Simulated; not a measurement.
Stretching the P1–H2 bond in PH (multiplicity 3 held). Energies count from the point at 1.429 Å.


Restricted levels (R-, RO-) in cc, def2 and unpolarised 6-31G sets keep to the state of the molecule at rest. Active spaces are followed from rest. Full CI gives the lowest state of the spin. Curves can end on different states.

Correlated levels freeze the cores.

Run with Gaussian orbitals. Values without a source in brackets are computed.

Energies in eV.

| R (Å) | RO-MP2/cc-pV(D+d)Z | FIC-MRCISD on CASSCF(6,5)/cc-pV(D+d)Z | FIC-MRCISD+Q on CASSCF(6,5)/cc-pV(D+d)Z | FCI/cc-pV(D+d)Z |
|---|---|---|---|---|
| 1.143 | 1.39 | 1.45 | 1.46 | 1.44 |
| 1.286 | 0.27 | 0.31 | 0.31 | 0.30 |
| 1.429 | 0.00 | 0.00 | 0.00 | 0.00 |
| 1.571 | 0.18 | 0.14 | 0.14 | 0.14 |
| 1.714 | 0.58 | 0.48 | 0.48 | 0.48 |
| 1.929 | 1.34 | 1.10 | 1.10 | 1.11 |
| 2.143 | 2.10 | 1.68 | 1.68 | 1.70 |
| 2.500 | 3.20 | 2.33 | 2.34 | 2.36 |
| 2.857 | 4.00 | 2.63 | 2.63 | 2.66 |
| 3.286 | 4.59 | 2.74 | 2.75 | 2.78 |
| 3.857 | 4.82 | 2.78 | 2.79 | 2.82 |
| 4.571 | 4.48 | 2.79 | 2.79 | 2.83 |
| 5.714 | 3.27 | 2.79 | 2.80 | 2.83 |

Doubts at one or more of the structures used: a restricted determinant that unrestricted orbitals would lower (RO-MP2/cc-pV(D+d)Z).
